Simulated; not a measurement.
Program: an electronic-structure code.

Input file:

```yaml
crystal:
  periodic: [false, false, false]
  atoms:
    - { symbol: Al, position_ang: [0.057214, -0.064036, -0.029326] }
    - { symbol: "N", position_ang: [-0.135775, 0.084068, 1.849757] }
    - { symbol: H, position_ang: [-0.874925, -0.055062, 2.579668] }
    - { symbol: H, position_ang: [0.740898, -0.225293, 2.334228] }
    - { symbol: H, position_ang: [1.325448, 0.483821, -0.783241] }
    - { symbol: Cl, position_ang: [-1.862658, -0.092526, -0.950539] }
basis:
  gaussian: { orbitals: def2-SVP }
hamiltonian:
  xc: blyp
md:
  timestep: 2.0
  n_steps: 25
  ensemble: berendsen
  temperature: 1500.0
  initial_velocities: maxwell_boltzmann
  seed: 963182
```

Run as:

```bash
$ dft run input.yaml --threads 1 --pin off --max-ram 2048MiB --backend cpu --events-out ev --progress --plain --runs-dir out
```

Problem. What happens when this is run?

Solution. The program refused the input.

```
Error: YAML parse error: error: line 17 column 13: unknown variant `berendsen`, expected one of nve, nve_milne, nvt_langevin, nvt_nose_hoover, npt_langevin
  --> <input>:17:13
   |
15 |   timestep: 2.0
16 |   n_steps: 25
17 |   ensemble: berendsen
   |             ^ unknown variant `berendsen`, expected one of nve, nve_milne, nvt_langevin, nvt_nose_hoover, npt_langevin
18 |   temperature: 1500.0
19 |   initial_velocities: maxwell_boltzmann
```

Timing: the BLYP/def2-SVP dynamics run behind this (6 atoms in its input) lasted 0.03 s of wall time on one thread of Arm Neoverse V2. The host was shared, and the program was a development build.
